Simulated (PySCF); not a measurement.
# 1,3-butanediamine (C₄H₁₂N₂): runs on many settings

Aim: see how 1,3-butanediamine (C₄H₁₂N₂) (`C[C@H](N)CCN`) answers to the choice of functional, basis, grid and SCF options.

The runs use PySCF 2.14.0, with density-fitted response routines of our own; the level of theory stands in each step. All values are computed, except where a source is named. Atoms count from 0, in the outputs and in this text.

## (1) The starting structure

18 atoms, charge 0, multiplicity 1; geometry from: GFN2-xTB.

Bonds of the start (Å): C0–C1 1.53, C1–N2 1.46, C1–C3 1.53, C3–C4 1.53, C4–N5 1.46, C0–H6 1.09, C0–H7 1.09, C0–H8 1.09, C1–H9 1.10, N2–H10 1.02, N2–H11 1.01, C3–H12 1.09, C3–H13 1.09, C4–H14 1.09, C4–H15 1.10, N5–H16 1.01, N5–H17 1.02.

## (2) NMR shieldings: PBE0/pcSseg-1

What the job is given:

```
{"job": {"kind": "nmr", "xc": "PBE0", "basis": "pcSseg-1"}, "charge": 0, "multiplicity": 1}
C     -1.691911     0.750189     0.258591
C     -0.935544    -0.257313    -0.615500
N     -1.618170    -1.540531    -0.723790
C      0.477400    -0.523894    -0.088917
C      1.431627     0.654712    -0.259194
N      2.747243     0.293156     0.246820
H     -1.194577     1.715654     0.256939
H     -1.748435     0.389250     1.284374
H     -2.705514     0.888101    -0.116098
H     -0.863922     0.142986    -1.635152
H     -1.698059    -1.963553     0.195843
H     -2.558456    -1.411546    -1.082702
H      0.434692    -0.789745     0.968552
H      0.875294    -1.384033    -0.631644
H      1.086638     1.508292     0.330199
H      1.441716     0.958797    -1.320685
H      3.393130     1.068003     0.140245
H      3.118088    -0.492207    -0.278578
```

Method: GIAO PBE0/pcSseg-1 NMR shielding, non-relativistic, gas phase.

Run with:

```bash
$ OMP_NUM_THREADS=1 python probes_run.py task.json out
```

One launch serves the whole session: the jobs run in the order shown.

Output:

```text
coarse grid: 13912 points
cycle   1  E = -268.6918161095  dE =  4.655e-01  |g| = 5.156e-01  |ddm| = 3.505e+00
cycle   2  E = -268.6753770601  dE =  1.644e-02  |g| = 6.003e-01  |ddm| = 1.010e+00
cycle   3  E = -268.7564011178  dE = -8.102e-02  |g| = 4.430e-02  |ddm| = 5.335e-01
cycle   4  E = -268.7566963973  dE = -2.953e-04  |g| = 2.113e-02  |ddm| = 4.471e-02
cycle   5  E = -268.7567916282  dE = -9.523e-05  |g| = 4.973e-03  |ddm| = 2.037e-02
cycle   6  E = -268.7567971216  dE = -5.493e-06  |g| = 8.888e-04  |ddm| = 4.925e-03
final grid: 131280 points
cycle   7  E = -268.7890794631  dE = -4.232e-05  |g| = 1.030e-02  |ddm| = 2.818e-02
cycle   8  E = -268.7890700745  dE =  9.389e-06  |g| = 1.219e-02  |ddm| = 1.951e-02
cycle   9  E = -268.7891056022  dE = -3.553e-05  |g| = 4.153e-04  |ddm| = 1.041e-02
cycle  10  E = -268.7891056288  dE = -2.658e-08  |g| = 2.225e-04  |ddm| = 4.326e-04
cycle  11  E = -268.7891056392  dE = -1.049e-08  |g| = 3.887e-05  |ddm| = 1.964e-04
cycle  12  E = -268.7891056395  dE = -3.059e-10  |g| = 1.294e-05  |ddm| = 5.004e-05
converged SCF energy = -268.7891056395

GIAO shielding tensors (ppm)
atom      isotropic    diamagn.    paramagn.     s11        s22        s33       span
  0 C      157.315     248.992     -91.677    142.536    143.926    185.484     42.947
  1 C      136.771     244.670    -107.898    122.892    132.809    154.612     31.720
  2 N      204.095     314.644    -110.549    170.657    197.976    243.652     72.996
  3 C      140.636     248.060    -107.424    117.168    135.183    169.557     52.390
  4 C      139.541     245.706    -106.165    118.644    137.209    162.771     44.127
  5 N      228.615     310.987     -82.372    187.356    240.140    258.348     70.993
  6 H       30.380      31.491      -1.111     25.106     29.717     36.317     11.211
  7 H       31.087      31.442      -0.355     28.128     29.425     35.708      7.580
  8 H       30.624      30.683      -0.059     27.037     28.149     36.686      9.649
  9 H       29.174      32.205      -3.031     25.960     28.315     33.247      7.287
 10 H       31.283      32.124      -0.842     25.675     29.611     38.562     12.888
 11 H       30.889      30.937      -0.048     24.302     27.654     40.710     16.407
 12 H       30.396      32.681      -2.284     27.472     30.777     32.941      5.469
 13 H       29.952      32.479      -2.527     25.493     30.772     33.591      8.098
 14 H       28.966      31.574      -2.609     23.921     30.294     32.681      8.761
 15 H       28.634      31.434      -2.801     22.799     29.914     33.188     10.389
 16 H       30.842      28.552       2.291     23.173     27.823     41.530     18.358
 17 H       31.477      30.129       1.347     24.454     30.236     39.740     15.287
```

Run time: 19 s. Hardware: 1 thread of Arm Neoverse V2, shared host; peak memory 0.74 GiB.

Shifts follow as δ = σ(reference) − σ, with reference shieldings (ppm) from runs at the same level and on the same kind of geometry: 1H TMS 31.72, 13C TMS 186.9, 15N NH3 267.7. The references are single molecules in the gas phase, so shifts against H2O, NH3, PH3, H3PO4 or CFCl3 are not on the usual liquid scales and can be off by tens of ppm. Atoms listed in one row are averaged.

| atoms | environment | σ (ppm) | δ (ppm) | δ scaled to CDCl3 |
| --- | --- | --- | --- | --- |
| C1 | sp3 CH bonded to N | 136.8 | 50.2 | 47.0 |
| C4 | sp3 CH2 bonded to N | 139.5 | 47.4 | 44.3 |
| C3 | sp3 CH2 | 140.6 | 46.3 | 43.3 |
| C0 | methyl carbon | 157.3 | 29.6 | 27.0 |
| H15 | hydrogen on an sp3 CH2 bonded to N | 28.63 | 3.08 | 3.01 |
| H14 | hydrogen on an sp3 CH2 bonded to N | 28.97 | 2.75 | 2.70 |
| H9 | hydrogen on an sp3 CH bonded to N | 29.17 | 2.54 | 2.50 |
| H13 | hydrogen on an sp3 CH2 | 29.95 | 1.77 | 1.77 |
| H12 | hydrogen on an sp3 CH2 | 30.40 | 1.32 | 1.35 |
| H6, H7, H8 | hydrogen on a methyl carbon | 30.70 | 1.02 | 1.07 |
| H10, H11 | hydrogen on an amine nitrogen | 31.09 | 0.63 | – |
| H16, H17 | hydrogen on an amine nitrogen | 31.16 | 0.56 | – |
| N2 | amine nitrogen | 204.1 | 63.6 | – |
| N5 | amine nitrogen | 228.6 | 39.1 | – |

The scaled column applies a straight-line fit of computed shieldings to shifts measured in CDCl3 (root-mean-square error 0.16 ppm for H, 1.9 ppm for C).

Charges from the same density, by scheme (e):

| atoms | Mulliken | IAO | Hirshfeld | ESP fit |
| --- | --- | --- | --- | --- |
| C0 | -0.22 | -0.44 | -0.13 | -0.56 |
| C1 | -0.16 | 0.01 | 0.02 | 0.39 |
| N2 | -0.42 | -0.58 | -0.24 | -1.04 |
| C3 | -0.21 | -0.26 | -0.08 | -0.15 |
| C4 | -0.06 | -0.14 | -0.03 | 0.27 |
| N5 | -0.45 | -0.58 | -0.24 | -1.01 |

Mayer bond orders: C0–C1 1.01, C1–N2 1.02, C1–C3 1.00, C3–C4 1.03, C4–N5 1.02.

Orbitals, density, ELF and potential are computed afterwards from the orbital file.

Frontier orbitals at PBE0/pcSseg-1, with the share of their density that lies nearest to each atom:

| orbital | energy (eV) | lies on |
| --- | --- | --- |
| HOMO | -6.68 | N5 60 %; H15 10 %; H16, H17 about 7 % each |
| LUMO | 1.48 | H8, H11 about 14 % each; 4 H atoms about 8 % each; H14 6 % |

ELF in a plane through or near 10 of the atoms.

Ten even steps from ' ' (0.00) to '@' (1.00):
```
                                                        
                                                        
                                                        
                            ==##++..                    
                  ..--::    @@@@@@==  ....              
                  ##@@@@::  @@@@@@**==%%%%**            
          --..    %%@@@@%%  %%@@@@++@@@@@@@@--          
        ##@@%%....##@@@@%%  ::**----%%@@@@@@--          
      ::@@@@@@**--++++##++....**%%==**%%%%++            
      ..%%@@@@######::--##==++**%%%%--                  
        ..==******##++%%**::@@==::**--::::..            
          --%%@@##::..++==--%%**##%%####%%##::          
          ##@@@@@@..  ##@@@@--..**====######--          
          ##@@@@%%  ..@@@@@@::..##**==++====..          
            ==++..  --@@@@@@  ..##%%##--                
                      ++%%**  ..**##++::                
                                ..--::                  
                                                        
                                                        
                                                        
```
The map spans 12.3 Å across and 9.1 Å up, centred on the molecule. Atoms in the plane (x, y in Å): C0 (1.5, 1.1), N2 (1.9, -1.3), C3 (-0.4, -0.6), C4 (-1.5, 0.3), H6 (0.8, 2.0), H8 (2.5, 1.4), H13 (-0.6, -1.6), H14 (-1.4, 1.4), H16 (-3.5, 0.5), H17 (-3.0, -1.1).

log10 of the density (e/Å³) in the same plane.

Ten even steps from '0' (-4.0) to '9' (1.4):
```
0000000000000000000000000000
0000000000000000000000000000
0000000000001122222110000000
0000000011222234433221000000
0000000123333355554432100000
0000011234554467765554200000
0001234446776567777765310000
0012455556776557897765310000
0013467667876567777654310000
0013577777977667776543210000
0013467887777877776654310000
0002357776677977777765410000
0001356765567766789765410000
0001245654567765788765310000
0000123433455545566553200000
0000012222344434455432100000
0000000001222223343321000000
0000000000011111122110000000
0000000000000000000000000000
0000000000000000000000000000
```
The map spans 12.3 Å across and 9.1 Å up, centred on the molecule. Atoms in the plane (x, y in Å): C0 (1.5, 1.1), N2 (1.9, -1.3), C3 (-0.4, -0.6), C4 (-1.5, 0.3), H6 (0.8, 2.0), H8 (2.5, 1.4), H13 (-0.6, -1.6), H14 (-1.4, 1.4), H16 (-3.5, 0.5), H17 (-3.0, -1.1).

On the surface of density 0.002 e/bohr³ the electrostatic potential runs from -1.87 V near N5 to 1.21 V near H16.

## (3) TDDFT and polarisability: PBE0/def2-SVPD

Same as in step 2 but for these lines:

```diff
@@ -1,2 +1,2 @@
-{"job": {"kind": "nmr", "xc": "PBE0", "basis": "pcSseg-1"}, "charge": 0, "multiplicity": 1}
+{"job": {"kind": "uv", "xc": "PBE0", "basis": "def2-SVPD", "nstates": 6, "ntriplets": 2}, "charge": 0, "multiplicity": 1}
 C     -1.691911     0.750189     0.258591
```

Level: TDDFT PBE0/def2-SVPD, vertical, gas phase, core orbitals frozen in the response.

Output:

```text
coarse grid: 13912 points
cycle   1  E = -268.5605277560  dE =  4.018e-01  |g| = 4.901e-01  |ddm| = 6.628e+00
cycle   2  E = -268.5361628307  dE =  2.436e-02  |g| = 6.040e-01  |ddm| = 4.683e+00
cycle   3  E = -268.6219628368  dE = -8.580e-02  |g| = 4.888e-02  |ddm| = 2.759e+00
cycle   4  E = -268.6223655535  dE = -4.027e-04  |g| = 2.351e-02  |ddm| = 1.492e-01
cycle   5  E = -268.6224907053  dE = -1.252e-04  |g| = 4.705e-03  |ddm| = 6.011e-02
cycle   6  E = -268.6224958134  dE = -5.108e-06  |g| = 1.095e-03  |ddm| = 2.006e-02
final grid: 131280 points
cycle   7  E = -268.6538855223  dE = -5.035e-05  |g| = 9.984e-03  |ddm| = 1.792e-01
cycle   8  E = -268.6538742410  dE =  1.128e-05  |g| = 1.215e-02  |ddm| = 7.071e-02
cycle   9  E = -268.6539109269  dE = -3.669e-05  |g| = 5.804e-04  |ddm| = 3.711e-02
cycle  10  E = -268.6539109869  dE = -5.998e-08  |g| = 2.659e-04  |ddm| = 2.267e-03
cycle  11  E = -268.6539110025  dE = -1.562e-08  |g| = 4.502e-05  |ddm| = 8.261e-04
cycle  12  E = -268.6539110030  dE = -4.503e-10  |g| = 1.626e-05  |ddm| = 2.283e-04
converged SCF energy = -268.6539110030

Static polarisability (au): isotropic 69.237, principal 61.374 67.364 78.972

Singlet excitations
state   eV       nm        f      main configurations
  1   6.3015    196.8   0.00605   H-1->L+1 0.44, H-1->L 0.24, H->L 0.21
  2   6.3195    196.2   0.04029   H->L 0.49, H-1->L 0.26, H->L+1 0.18
  3   6.9119    179.4   0.00516   H-1->L 0.43, H-1->L+1 0.29, H->L 0.12
  4   6.9637    178.0   0.00444   H->L+1 0.49, H-1->L+1 0.15, H->L 0.14
  5   7.1932    172.4   0.00270   H->L+2 0.66
  6   7.2256    171.6   0.02520   H-1->L+2 0.70

Triplet excitations (Tamm-Dancoff, eV): 6.0006 6.0403
```

Wall time 29 s (1 thread of Arm Neoverse V2, shared host); peak memory 0.87 GiB.

Frontier orbitals and where they lie:

| orbital | eV | atoms |
| --- | --- | --- |
| HOMO−3 | -9.38 | C3 27 %, H13 16 %, C4 14 % |
| HOMO−2 | -9.29 | C1 26 %, C3 22 %, H9 10 % |
| HOMO−1 | -6.85 | N5 48 %, N2 15 %, C4 10 % |
| HOMO | -6.83 | N2 48 %, N5 15 %, C1 8 % |
| LUMO | 0.76 | C0 16 %, C4 10 %, H8 8 % |
| LUMO+1 | 1.04 | H16 14 %, C4 13 %, H17 11 % |
| LUMO+2 | 1.49 | H9 13 %, H12 12 %, H10 11 % |

With each of the 6 states as a Gaussian band of 0.4 eV half-width at 1/e, the curve within the window shown has maxima at 196 nm (ε 1,900), 174 nm (ε 1,400) L/(mol cm). Beyond the last state computed it falls off for lack of states. The curve at chosen wavelengths:

```
 nm  ε (L/mol/cm)
165           681
167           934
169          1163
171          1327
173          1403
175          1394
177          1324
180          1196
182          1154
184          1177
186          1271
188          1422
190          1599
192          1764
194          1880
196          1922
198          1878
200          1755
202          1569
205          1226
207           990
209           770
211           578
213           420
215           296
217           202
```

Leading natural transition orbitals of singlet state 2: the hole lies on N2 63 %; H10, H11 about 8 % each; C0 7 %; the particle on H11 26 %; H10 18 %; H8 12 %.

Leading natural transition orbitals of singlet state 1: the hole lies on N5 63 %; H15 11 %; H16, H17 about 8 % each; the particle on H16 28 %; H17 21 %; H15 15 %.

Further results of this job:

| property | computed |
| --- | --- |
| dipole moment (D) | 1.25 |
| polarisability (Å³) | 10.26 |
| HOMO–LUMO gap (eV) | 7.59 |
| −ε(HOMO) (eV) | 6.83 |

## (4) Excited states and response: PBE0/def2-SVPD

Same as in step 3 but for these lines:

```diff
@@ -1,2 +1,2 @@
-{"job": {"kind": "uv", "xc": "PBE0", "basis": "def2-SVPD", "nstates": 6, "ntriplets": 2}, "charge": 0, "multiplicity": 1}
+{"job": {"kind": "uv", "xc": "PBE0", "basis": "def2-SVPD", "nstates": 6, "ntriplets": 0, "tda": false}, "charge": 0, "multiplicity": 1}
 C     -1.691911     0.750189     0.258591
```

Level: TDDFT PBE0/def2-SVPD, vertical, gas phase, core orbitals frozen in the response.

Output:

```text
coarse grid: 13912 points
cycle   1  E = -268.5605277560  dE =  4.018e-01  |g| = 4.901e-01  |ddm| = 6.628e+00
cycle   2  E = -268.5361628307  dE =  2.436e-02  |g| = 6.040e-01  |ddm| = 4.683e+00
cycle   3  E = -268.6219628368  dE = -8.580e-02  |g| = 4.888e-02  |ddm| = 2.759e+00
cycle   4  E = -268.6223655535  dE = -4.027e-04  |g| = 2.351e-02  |ddm| = 1.492e-01
cycle   5  E = -268.6224907053  dE = -1.252e-04  |g| = 4.705e-03  |ddm| = 6.011e-02
cycle   6  E = -268.6224958134  dE = -5.108e-06  |g| = 1.095e-03  |ddm| = 2.006e-02
final grid: 131280 points
cycle   7  E = -268.6538855223  dE = -5.035e-05  |g| = 9.984e-03  |ddm| = 1.792e-01
cycle   8  E = -268.6538742410  dE =  1.128e-05  |g| = 1.215e-02  |ddm| = 7.071e-02
cycle   9  E = -268.6539109269  dE = -3.669e-05  |g| = 5.804e-04  |ddm| = 3.711e-02
cycle  10  E = -268.6539109869  dE = -5.998e-08  |g| = 2.659e-04  |ddm| = 2.267e-03
cycle  11  E = -268.6539110025  dE = -1.562e-08  |g| = 4.502e-05  |ddm| = 8.261e-04
cycle  12  E = -268.6539110030  dE = -4.503e-10  |g| = 1.626e-05  |ddm| = 2.283e-04
converged SCF energy = -268.6539110030

Static polarisability (au): isotropic 69.237, principal 61.374 67.364 78.972

Singlet excitations
state   eV       nm        f      main configurations
  1   6.3015    196.8   0.00605   H-1->L+1 0.44, H-1->L 0.24, H->L 0.21
  2   6.3195    196.2   0.04029   H->L 0.49, H-1->L 0.26, H->L+1 0.18
  3   6.9119    179.4   0.00516   H-1->L 0.43, H-1->L+1 0.29, H->L 0.12
  4   6.9637    178.0   0.00444   H->L+1 0.49, H-1->L+1 0.15, H->L 0.14
  5   7.1932    172.4   0.00270   H->L+2 0.66
  6   7.2256    171.6   0.02520   H-1->L+2 0.70
```

It took 22 s on 1 thread of Arm Neoverse V2, shared host; peak memory 0.87 GiB.

Key values: HOMO -6.83 eV, LUMO 0.76 eV; lowest singlet 6.30 eV.

## (5) Shielding tensors: B97-D/6-31G-J

Same as in step 4 but for these lines:

```diff
@@ -1,2 +1,2 @@
-{"job": {"kind": "uv", "xc": "PBE0", "basis": "def2-SVPD", "nstates": 6, "ntriplets": 0, "tda": false}, "charge": 0, "multiplicity": 1}
+{"job": {"kind": "nmr", "xc": "B97-D", "basis": "6-31G-J", "pop": false}, "charge": 0, "multiplicity": 1}
 C     -1.691911     0.750189     0.258591
```

Method: GIAO B97-D/6-31G-J NMR shielding, non-relativistic, gas phase.

Output:

```text
coarse grid: 13912 points
cycle   1  E = -268.8627656511  dE =  3.824e-01  |g| = 6.797e-01  |ddm| = 3.494e+00
cycle   2  E = -268.7139629607  dE =  1.488e-01  |g| = 1.054e+00  |ddm| = 2.040e+00
cycle   3  E = -268.9784363312  dE = -2.645e-01  |g| = 6.661e-02  |ddm| = 1.239e+00
cycle   4  E = -268.9788495368  dE = -4.132e-04  |g| = 5.322e-02  |ddm| = 1.321e-01
cycle   5  E = -268.9795143924  dE = -6.649e-04  |g| = 3.679e-03  |ddm| = 6.027e-02
cycle   6  E = -268.9795179551  dE = -3.563e-06  |g| = 1.848e-03  |ddm| = 8.889e-03
final grid: 131280 points
cycle   7  E = -268.9074773277  dE = -2.549e-04  |g| = 5.755e-03  |ddm| = 4.468e-02
cycle   8  E = -268.9074716179  dE =  5.710e-06  |g| = 6.888e-03  |ddm| = 1.158e-02
cycle   9  E = -268.9074826633  dE = -1.105e-05  |g| = 1.009e-03  |ddm| = 7.472e-03
cycle  10  E = -268.9074828134  dE = -1.501e-07  |g| = 5.578e-04  |ddm| = 1.559e-03
cycle  11  E = -268.9074828873  dE = -7.393e-08  |g| = 4.112e-05  |ddm| = 6.479e-04
cycle  12  E = -268.9074828878  dE = -5.020e-10  |g| = 1.011e-05  |ddm| = 9.754e-05
converged SCF energy = -268.9074828878

GIAO shielding tensors (ppm)
atom      isotropic    diamagn.    paramagn.     s11        s22        s33       span
  0 C      157.596     248.564     -90.968    143.267    145.387    184.135     40.868
  1 C      136.740     237.748    -101.008    119.458    133.990    156.770     37.312
  2 N      195.770     314.787    -119.017    166.550    192.488    228.272     61.723
  3 C      140.972     241.543    -100.571    117.044    136.091    169.780     52.736
  4 C      139.212     243.336    -104.124    116.586    136.853    164.197     47.611
  5 N      214.830     308.623     -93.794    181.578    221.800    241.111     59.532
  6 H       31.480      31.067       0.413     26.222     31.178     37.041     10.819
  7 H       32.424      31.396       1.027     29.722     31.024     36.524      6.802
  8 H       32.114      31.942       0.171     28.760     29.939     37.641      8.881
  9 H       30.074      30.947      -0.873     26.951     29.260     34.011      7.060
 10 H       32.792      30.977       1.815     27.429     31.501     39.444     12.015
 11 H       32.428      31.414       1.014     26.084     29.708     41.492     15.408
 12 H       31.396      31.000       0.395     28.654     31.898     33.636      4.982
 13 H       31.031      31.441      -0.411     26.763     31.822     34.508      7.745
 14 H       30.088      30.851      -0.762     25.159     31.512     33.593      8.434
 15 H       29.839      31.168      -1.329     24.357     31.130     34.030      9.673
 16 H       32.520      29.378       3.142     25.085     30.140     42.336     17.251
 17 H       32.961      29.580       3.380     26.272     32.180     40.430     14.157
```

Run time: 15 s. Hardware: 1 thread of Arm Neoverse V2, shared host; peak memory 0.62 GiB.

Key values: σ C1 136.7, C4 139.2, C3 141.0, C0 157.6, H15 29.84, H9 30.07 ppm.

(Part 1 of 2 ends here.)
